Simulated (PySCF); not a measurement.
**CH3O (hydroxymethyl radical): UPBE0/STO-3G**

What is the energy change on altering one bond length of CH3O (hydroxymethyl radical) at UPBE0/STO-3G? The job is set up through a Python script.

The results are computed with PySCF 2.14.0.

8 further runs of the same task are left out: 8 set aside as unsound or not needed.

### 1 Starting point

CH3O has 5 atoms, charge 0, and is taken as a doublet. As SMILES, `[CH2]O`. The shape is that of a PBE0-D4/def2-TZVP optimisation. This is one conformer, not always the lowest.

Bond lengths: C1–O2 1.357 Å, C1–H3 1.080 Å, C1–H4 1.084 Å, O2–H5 0.960 Å. Angles: C1–O2–H5 109.6°, O2–C1–H3 113.9°, O2–C1–H4 119.2°, H3–C1–H4 121.2°.

### 2 The energy at UPBE0/STO-3G

run.py reads:

```python
# [CH2]O
from pyscf import gto, dft

mol = gto.M(
    atom='''
C     -0.618318    -0.592618     0.038172
O      0.509092     1.702076     0.227145
H     -2.598751    -0.503612    -0.446353
H      0.518352    -2.229121    -0.434637
H      2.283734     1.484002     0.537438
''',
    charge=0,
    unit='bohr',
    verbose=3,
    max_memory=1860,
    basis='sto-3g',
    spin=1,
)

calc0 = dft.UKS(mol)
calc0.xc = 'pbe0'
calc0.grids.level = 5
calc0.conv_tol = 1e-10
calc0.kernel()
if not calc0.converged:
    calc0 = calc0.newton().run(calc0.mo_coeff, calc0.mo_occ)

etot = calc0.e_tot
print('Final energy', etot)
```

The run is started by

```
$ OMP_NUM_THREADS=1 python run.py
```

Log:

```text
converged SCF energy = -113.396034222771  <S^2> = 0.75230349  2S+1 = 2.0023022
Final energy -113.39603422277074
```

It took 3.3 s on 1 thread of Arm Neoverse V1, shared host; peak memory 0.18 GiB.

### 3 The distorted shape at the same level

start.xyz reads:

```xyz
5

C     -0.625521    -0.920794    -0.029804
O      0.269400     0.900700     0.120200
H     -1.673521    -0.873694    -0.286204
H     -0.024021    -1.786794    -0.280004
H      1.208500     0.785300     0.284400
```

input.py reads:

```python
from pyscf import gto, dft

mol = gto.M(
    atom='start.xyz',
    basis='sto-3g',
    max_memory=1860,
    spin=1,
    verbose=3,
)

ks = dft.UKS(mol, xc='pbe0')
ks.grids.level = 5
ks.conv_tol = 1e-10
ks.kernel()
if not ks.converged:
    ks = ks.newton().run(ks.mo_coeff, ks.mo_occ)

e_tot = ks.e_tot
print('Final energy', e_tot)
```

The run is started by

```
$ OMP_NUM_THREADS=1 python input.py
```

Log:

```text
converged SCF energy = -113.254173522082  <S^2> = 1.0055577  2S+1 = 2.2410334
Final energy -113.25417352208176
```

Wall time 4.8 s (1 thread of Arm Neoverse V1, shared host); peak memory 0.18 GiB.

### 4 Summary of results

At UPBE0/STO-3G:

| quantity | value |
| --- | --- |
| first shape: total energy | -113.39603 Eh |
| first shape: dipole moment | 1.42 D |
| first shape: HOMO energy (highest over α and β) | -2.16 eV |
| first shape: LUMO energy (lowest over α and β) | 3.45 eV |
| first shape: ⟨S²⟩ | 0.752 |
| distorted shape: total energy | -113.25417 Eh |
| distorted shape: dipole moment | 1.29 D |
| distorted shape: HOMO energy (highest over α and β) | -3.81 eV |
| distorted shape: LUMO energy (lowest over α and β) | 1.82 eV |
| distorted shape: ⟨S²⟩ | 1.006 |
| energy change with the C1–O2 bond stretched from 1.357 to 2.035 Å | 3.860 eV |

In words: With the C1–O2 bond stretched from 1.357 to 2.035 Å the energy rises by 3.86 eV (89 kcal/mol). The first shape isn't relaxed at this level, so the change isn't measured from a minimum. The minimal basis adds a large error of its own. ⟨S²⟩ (distorted shape) is 1.01 where a pure doublet has 0.75: the reference is spin-contaminated. Mulliken charges (distorted shape) run from -0.21 on O2 to +0.18 on H5; they depend strongly on the basis.
